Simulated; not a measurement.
Input file:

```yaml
crystal:
  periodic: [false, false, false]
  atoms:
    - {symbol: F, position_ang: [0.000000, 0.000000, 1.485424]}
    - {symbol: B, position_ang: [0.000000, 0.000000, 0.205103]}
    - {symbol: Si, position_ang: [0.000000, 0.000000, -1.690526]}
basis:
  gaussian: {orbitals: cc-pVDZ}
magnetization: {spin_polarized: true, initial_magnetization: 2}
correlation: {method: ccsd_t, electrons: outside_noble_gas}
output: {forces: true}
```

```sh
$ dft run in.yaml --threads 1 --pin off --events-out ev --progress --plain --max-ram 2393MiB
```

The program prints:

```
445 factors; integrals over basis functions are off by at most 1.1e-3 eV
mean field evaluation 1: about -11237.5958 eV, gradient 1.4e1 eV
mean field evaluation 2: about -11237.6666 eV, gradient 1.4e1 eV
mean field evaluation 4: about -11238.7934 eV, gradient 2.1e0 eV
mean field evaluation 8: about -11238.8589 eV, gradient 3.1e-1 eV
mean field evaluation 16: about -11238.8612 eV, gradient 3.9e-6 eV
mean field evaluation 32: about -11236.4586 eV, gradient 8.3e-1 eV
mean field evaluation 64: about -11236.6291 eV, gradient 5.5e-1 eV
mean field evaluation 96: about -11236.6400 eV, gradient 5.5e-2 eV
mean field -11238.86116002 eV, -413.0205296569 hartree, gradient 3.9e-6 eV, S^2 2.026216; 1 other end points of the search recorded, 0 dependent functions left out
determinant -11238.86116002 eV, -413.0205296569 hartree, with singles and doubles -11248.03220208 eV, -413.3575592365 hartree
determinant -11236.64022851 eV, -412.9389119293 hartree, with singles and doubles -11245.70340259 eV, -413.2719774337 hartree
7 core orbitals not correlated: weight in the atoms' cores, before any rotation towards them, 1.000 or more for the frozen orbitals, at most 0.000 for the correlated occupied ones
reference -11238.86116002 eV, -413.0205296569 hartree; 8, 6 occupied and 31, 33 virtual orbitals, 445 factors
second order -8.49060257 eV of doubles, -0.00000000 eV of singles
cycle   1  -9.17143372 eV  change   -3.9e-4 eV  update   8.7e-4
cycle   2  -9.17143209 eV  change    1.6e-6 eV  update   5.4e-4
cycle   3  -9.17146957 eV  change   -3.7e-5 eV  update   2.8e-4
cycle   4  -9.17151946 eV  change   -5.0e-5 eV  update   6.2e-5
cycle   5  -9.17162374 eV  change   -1.0e-4 eV  update   2.2e-5
cycle   6  -9.17164917 eV  change   -2.5e-5 eV  update   5.7e-6
cycle   7  -9.17164750 eV  change    1.7e-6 eV  update   2.2e-6
cycle   8  -9.17164518 eV  change    2.3e-6 eV  update   8.6e-7
perturbative correction -0.26839046 eV, -0.0098631673 hartree
the calculation of the forces begins
Total energy: -11248.30119565 eV, -413.3674445678 hartree
Atom 0 at     0.000000     0.000000     1.485424 Å, force     0.000000     0.000000     1.127517 eV/Å
Atom 1 at     0.000000     0.000000     0.205103 Å, force    -0.000000    -0.000000    -0.416211 eV/Å
Atom 2 at     0.000000     0.000000    -1.690526 Å, force    -0.000000    -0.000000    -0.711306 eV/Å
Dipole moment:     0.000000     0.000000     0.253899 e Å
```

Forces (eV/Å):
```
F    0.000  0.000  1.128
B    0.000  0.000 -0.416
Si   0.000  0.000 -0.711
```

For the same geometry and basis UCCSDT(Q) lies 60.5 meV lower.

Ran on 1 thread of Arm Neoverse N1, shared host: 10 s wall, 0.16 GiB peak host memory.
